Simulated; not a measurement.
**What it costs to change the join: bcc Mo (1 1 0) on Si0.75Ge0.25, ordered (0 0 1)**

Periodic stacks without vacuum, bcc Mo (1 1 0) on Si0.75Ge0.25, ordered (0 0 1); both interfaces of a cell carry the change. As cut, the substrate ends in Si and Si planes and the film in Mo and Mo planes. All cells share the in-plane lattice within 0.1 %; atoms, period and the film's lateral shift were relaxed first with the CHGNet potential, then at PBE, once from one start each, so registries can end apart. The unchanged cell is such a single relaxation too: if a lower arrangement of it exists, the changes cost more than shown. Left out: 1 cell whose period moved by more than 2.5 % (with added atoms, fell by over 1 % or rose by over 10 %) or whose in-plane lattice differs.

Plane-wave PAW runs of the program, PBE at 420 eV, without spin–orbit coupling or a Hubbard term. The stacks are run without spin polarisation. The cells are models built for this series, cut from the relaxed bulk crystals, not measured interface structures. The Mo film is strained to fit the substrate: squeezed by several percent along one in-plane direction and stretched slightly along the other. All energies hold for this strained film.

| cell | atoms gained or lost | period at the end (Å) | total energy (eV) | energy per atom added, swapped in or removed (eV) |
|---|---|---|---|---|
| unchanged | – | 25.94 | -287576.490 | – |
| 2 Al on substrate sites at each interface | +4 Al, −4 Si | 25.73 | -287184.797 | -0.38 |
| 2 B on substrate sites at each interface | +4 B, −4 Si | 25.53 | -285653.637 | +0.82 |
| 2 Ga on substrate sites at each interface | +4 Ga, −4 Si | 25.53 | -300165.934 | -0.15 |
| 2 P on substrate sites at each interface | +4 P, −4 Si | 26.18 | -288055.791 | +0.04 |
| 2 S added at each interface | +4 S | 27.60 | -291186.519 | -0.46 |
| 4 P on substrate sites at each interface | +8 P, −8 Si | 26.00 | -288537.825 | ? |

References, each relaxed at the same level, per atom: Al from fcc Al, -537.505 eV; B from alpha boron, -155.914 eV; Ga from alpha gallium, -3783.021 eV; P from black phosphorus, -755.674 eV; S from S8 molecule in a box, -902.050 eV; Si from silicon, -635.810 eV. Gases are single molecules in a box, without zero-point energy.

Q: Work out the missing value, for «4 P on substrate sites at each interface», and say where it stands among the rows.

A: [-288537.825 − (-287576.490) − 8 × (-755.674) + 8 × (-635.810)] / 8 = -0.30 eV, number 3 of 6 from the lowest. A positive value means that the change costs energy against the references at 0 K, at PBE.
